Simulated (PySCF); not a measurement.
**BH3F− (SMILES [H][B-]([H])([H])F) at 5 levels**

Wanted: a comparison of 5 runs (wB97X-V/STO-6G, MP2/STO-6G, CCSDT/STO-6G, CISD/STO-6G, FCI/STO-6G) of BH3F−. The job is set up through a Python script.

The calculation is run with PySCF 2.14.0.

8 further runs of the same task are left out: 8 set aside as unsound or not needed.

### Step 1. The system as given

BH3F−: 5 atoms, total charge -1, spin state singlet. As SMILES, `[H][B-]([H])([H])F`. The B1–F2 distance was set to 1.736 Å, away from the relaxed value.

Bond lengths: B1–H3 1.227 Å, B1–H4 1.228 Å, B1–H5 1.226 Å. Angles: H3–B1–H4 110.5°, H3–B1–H5 110.6°, H4–B1–H5 110.5°.

### Step 2. A single-point energy at wB97X-V/STO-6G (run 1)

calc.py reads:

```python
from pyscf import gto, dft

molecule = gto.M(
    atom=[
    ('B', (-0.002920, 0.004620, -0.346413)),
    ('F', (0.012500, -0.020940, 1.389230)),
    ('H', (1.157500, 0.015980, -0.743553)),
    ('H', (-0.593120, 1.016910, -0.713423)),
    ('H', (-0.584240, -0.999530, -0.742983)),
],
    max_memory=1860,
    spin=0,
    charge=-1,
    verbose=4,
    basis='sto-6g',
)

calc0 = dft.RKS(molecule, xc='wb97x-v')
calc0.nlcgrids.level = 1
calc0.conv_tol = 1e-10
calc0.grids.level = 5
calc0.kernel()
if not calc0.converged:
    calc0 = calc0.newton().run(calc0.mo_coeff, calc0.mo_occ)

etot = calc0.e_tot
print('E(%s) = %.9f' % ('WB97X-V', etot))
```

The run is started by

```bash
$ OMP_NUM_THREADS=1 python calc.py
```

The log of the run:

```text
PySCF version 2.14.0

[... 80 lines left out ...]
converged SCF energy = -125.776357542669
E(WB97X-V) = -125.776357543
```

It took 23 s on 1 thread of Arm Neoverse N1, shared host; peak memory 0.17 GiB.

### Step 3. The energy at MP2/STO-6G (run 2)

input.py reads:

```python
from pyscf import gto, mp

system = gto.M(
    atom=[
    ('B', (-0.002920, 0.004620, -0.346413)),
    ('F', (0.012500, -0.020940, 1.389230)),
    ('H', (1.157500, 0.015980, -0.743553)),
    ('H', (-0.593120, 1.016910, -0.713423)),
    ('H', (-0.584240, -0.999530, -0.742983)),
],
    spin=0,
    max_memory=1860,
    verbose=3,
    charge=-1,
    basis='sto-6g',
)

mf = system.RHF()
mf.conv_tol = 1e-10
mf.kernel()
if not mf.converged:
    mf = mf.newton().run(mf.mo_coeff, mf.mo_occ)

pt = mp.MP2(mf, frozen=2).run()
etot = pt.e_tot
print('E = %.10f Eh' % etot)
```

The run is started by

```bash
$ OMP_NUM_THREADS=1 python input.py
```

The log of the run:

```text
converged SCF energy = -125.185491038311
E(RMP2) = -125.246776857775  E_corr = -0.0612858194641694
E(SCS-RMP2) = -125.256521442337  E_corr = -0.0710304040268104
E = -125.2467768578 Eh
```

Wall time 1.2 s (1 thread of Arm Neoverse N1, shared host); peak memory 0.12 GiB.

Runs 3 to 4 aren't shown in full; the table further down has their settings and results.

### Step 4. The energy at FCI/STO-6G (run 5)

input.py reads:

```python
from pyscf import gto, scf, mcscf
from pyscf import fci

mol = gto.Mole()
mol.atom = '''
B   -0.002920   0.004620  -0.346413
F    0.012500  -0.020940   1.389230
H    1.157500   0.015980  -0.743553
H   -0.593120   1.016910  -0.713423
H   -0.584240  -0.999530  -0.742983
'''
mol.basis = 'sto-6g'
mol.max_memory = 1860
mol.verbose = 3
mol.charge = -1
mol.build()

hf = scf.RHF(mol)
hf.conv_tol = 1e-10
hf.kernel()
if not hf.converged:
    hf = hf.newton().run(hf.mo_coeff, hf.mo_occ)

cas = mcscf.CASCI(hf, hf.mo_coeff.shape[-1] - 2, (mol.nelec[0] - 2, mol.nelec[1] - 2))  # full CI above the frozen core
cas.fcisolver = fci.direct_spin0.FCI(mol)  # even spin states alone
cas.kernel()
print('<S^2> = %.4f' % cas.fcisolver.spin_square(cas.ci, cas.ncas, cas.nelecas)[0])
energy = cas.e_tot
print('E = %.10f Eh' % energy)
```

The run is started by

```bash
$ OMP_NUM_THREADS=1 python input.py
```

The log of the run:

```text
converged SCF energy = -125.185491038311
CASCI E = -125.274418809299  E(CI) = -43.5295434101386  S^2 = 0.0000000
<S^2> = 0.0000
E = -125.2744188093 Eh
```

It took 2.3 s on 1 thread of Arm Neoverse N1, shared host; peak memory 0.14 GiB.

### Step 5. Overview of the runs

| run | level | integration grid | nlc grid | energy (Eh) | HOMO energy (eV) | LUMO energy (eV) | HOMO–LUMO gap (eV) | wall time |
| --- | --- | --- | --- | --- | --- | --- | --- | --- |
| 1 | wB97X-V/STO-6G | 5 | 1 | -125.776358 | 2.30 | 18.55 | 16.25 | 23 s |
| 2 | MP2/STO-6G | – | – | -125.246777 | -1.41 | 21.31 | 22.72 | 1.2 s |
| 3 | CCSDT/STO-6G | – | – | -125.274521 | -1.41 | 21.31 | 22.72 | 1.4 s |
| 4 | CISD/STO-6G | – | – | -125.270086 | -1.41 | 21.31 | 22.72 | 1.1 s |
| 5 | FCI/STO-6G | – | – | -125.274419 | -1.41 | 21.31 | 22.72 | 2.3 s |

### Step 6. Summary of results

| quantity | value |
| --- | --- |
| run 5: total energy | -125.27442 Eh |
| run 5: HOMO energy (Hartree–Fock orbitals) | -1.41 eV |
| run 5: LUMO energy (Hartree–Fock orbitals) | 21.31 eV |
| run 5: HOMO–LUMO gap (to an unbound level, set by the basis) | 22.72 eV |
| run 5: correlation energy (2 core orbitals frozen) | -88.9 mEh |

**Reading.** Against full CI in this basis: MP2 +27.6 mEh; CCSDT -0.1 mEh; CISD +4.3 mEh. In run 1 the HOMO lies above zero, so the outermost electron may be held by the basis alone. In runs 1, 2, 3, 4, 5 the basis is minimal, so the values are rough. All runs together took 29 s, the longest 23 s.
